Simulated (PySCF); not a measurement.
Structure problem from calculated spectra and properties.

Elements present: C, H and N. Monoisotopic mass: 73.0891 u.

| Property | Result |
| --- | --- |
| NMR, other nuclei | isotropic shieldings of nuclei other than C and H, by class: 204 (1 N) ppm [GIAO PBE0/pcSseg-1] |
| Rotational structure | rotational constants A, B, C: 7.581, 3.642, 2.734 GHz [GFN2-xTB] |
| Dipole | 0.99 D [PBE0/pcSseg-1] |
| 1H NMR | chemical shifts (computed TMS as zero) by class: 2.60 (3 H), 2.59 (1 H), 1.05 (6 H), 0.20 (1 H) ppm [GIAO PBE0/pcSseg-1] |
| 13C NMR | chemical shifts (computed TMS as zero) by class: 55.1 (1 C), 37.8 (1 C), 25.0 (2 C) ppm [GIAO PBE0/pcSseg-1] |

Gas-phase values; electronic properties from PySCF, density fitting. Levels stand in brackets. Geometry: GFN2-xTB, one conformer, isolated molecule. NMR classes are plain means over equivalent atoms (diastereotopic ones count apart unless rotation or inversion swaps them), as if these changed places fast.

Task: Which formula fits the mass and the elements?

Result: C4H11N (calculated 73.0891). No other formula that holds each of these elements comes within 0.0003 u with a fitting electron parity and a possible valence count.

Task: Propose a structure and show how it fits.

Result: Numbering: `[CH3:1][NH:2][CH:3]([CH3:4])[CH3:5]`. Its formula, C4H11N, gives 0 degrees of unsaturation, so no ring and no π bond. 4 carbons fall into 3 classes; from least to most shielded: sp3 carbon bound to nitrogen [C3] (55.1 ppm), N-methyl carbon [C1] (37.8 ppm), methyl carbon [C4/C5] (25.0 ppm, 2 C, up to 4.0 ppm apart in this geometry). Hydrogen classes from least to most shielded: 3 H on an N-methyl carbon, C1 (2.60 ppm), 1 H on an sp3 carbon bound to nitrogen, C3 (2.59 ppm), 6 H on 2 methyl carbons, C4/C5 (1.05 ppm, a mean of values up to 0.9 ppm apart in this geometry), 1 H on a secondary amine nitrogen, N2 (0.20 ppm). The other shieldings belong to: 204 ppm, secondary amine nitrogen [N2]. The optimised geometry has point group C1 and is an asymmetric top. Structure: `CNC(C)C` (N-isopropylmethylamine). Computed isomers that give other values at the same levels: `CCN(C)C` (13C chemical shifts (computed TMS as zero) by class: 56.4 (1 C), 47.0 (2 C), 16.4 (1 C) ppm); `CCCNC` (13C chemical shifts (computed TMS as zero) by class: 60.5 (1 C), 40.4 (1 C), 28.8 (1 C), 14.2 (1 C) ppm); `CCNCC` (13C chemical shifts (computed TMS as zero) by class: 50.1 (2 C), 18.3 (2 C) ppm). The assignments are read from this structure; whether some other isomer fits the data as well wasn't checked.

Conformer computed: `[CH3:1][NH:2][CH:3]([CH3:4])[CH3:5]`: C1–N2–C3–C4 -74°.

Time and hardware: 4 timed runs behind this (PBE0/pcSseg-1 NMR shielding; inputs of 16 atoms) took 12 to 13 s of wall time each, on one thread (processor not recorded).
